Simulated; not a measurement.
**Cost against result**

The pair of H$_{2}$O (SMILES O, atoms 1–3) and C$_{2}$H$_{4}$O (SMILES CC=O, atoms 4–10), both closed shells, in one local arrangement (a lower one may exist), relaxed at PBE0-D4/def2-TZVP:

```tsv
atom	x (Å)	y (Å)	z (Å)
O1	0.2446	-0.7155	-2.6939
H2	0.6894	-0.3420	-3.4564
H3	0.0247	0.0401	-2.1279
C4	-0.2009	0.2269	1.8198
C5	-0.0593	0.0630	0.3466
O6	-0.2652	0.9406	-0.4547
H7	-0.9314	-0.4976	2.1936
H8	-0.5084	1.2396	2.0753
H9	0.7504	-0.0158	2.3037
H10	0.2561	-0.9391	-0.0059
```

Interaction energies are counterpoise-corrected; the time is that of the whole pair.

Basis: as named in each row; cores frozen in the correlated methods. B3LYP uses VWN-RPA correlation. Extrapolation: Hartree–Fock as exp(−7.88 √X), correlation as X^−2.97.

Times are rough, for one single point on 4 threads of a shared host (Arm Neoverse V1).

The estimate by CCSD(T) at an estimated basis limit (MP2 extrapolated from triple and quadruple zeta, plus CCSD(T) − MP2 in triple zeta) is -0.252 eV.

| method | basis | time (s) | interaction energy (eV) | method less estimate |
| --- | --- | --- | --- | --- |
| HF | STO-3G | under 1 | 0.019 | 0.272 |
| PBE-D4 | STO-3G | under 1 | -0.129 | 0.124 |
| B3LYP-D4 | 6-31G | under 1 | -0.291 | -0.039 |
| PBE-D4 | def2-SVP | under 1 | -0.232 | 0.021 |
| PBE0-D4 | def2-SVP | under 1 | -0.243 | 0.010 |
| SPW92 | def2-SVP | 1 | -0.357 | -0.104 |
| PBE-D4 | def2-TZVPPD | 2 | -0.258 | -0.005 |
| revPBE-D4 | def2-TZVPPD | 2 | -0.221 | 0.031 |
| BLYP-D4 | def2-TZVPPD | 2 | -0.237 | 0.015 |
| HSE06-D4 | def2-TZVPPD | 2 | -0.260 | -0.008 |
| PBE0-D4 | def2-TZVPPD | 2 | -0.262 | -0.009 |
| B3LYP-D4 | def2-TZVPPD | 2 | -0.256 | -0.003 |
| wB97M-V | def2-SVP | 2 | -0.230 | 0.023 |
| CCSD(T) | def2-SVP | 3 | -0.154 | 0.098 |
| r2SCAN-D4 | def2-TZVPPD | 3 | -0.267 | -0.015 |
| B2PLYP | def2-TZVPPD | 5 | -0.225 | 0.027 |
| wB97X-V | def2-TZVPPD | 6 | -0.256 | -0.004 |
| wB97M-V | def2-TZVPPD | 6 | -0.255 | -0.002 |
| B97M-V | def2-TZVPPD | 7 | -0.248 | 0.004 |
| MP2 | def2-QZVPPD | 30 | -0.242 | 0.011 |
| CCSD(T) | def2-TZVPPD | 130 | -0.231 | 0.021 |

T1 diagnostic: at most 0.015.
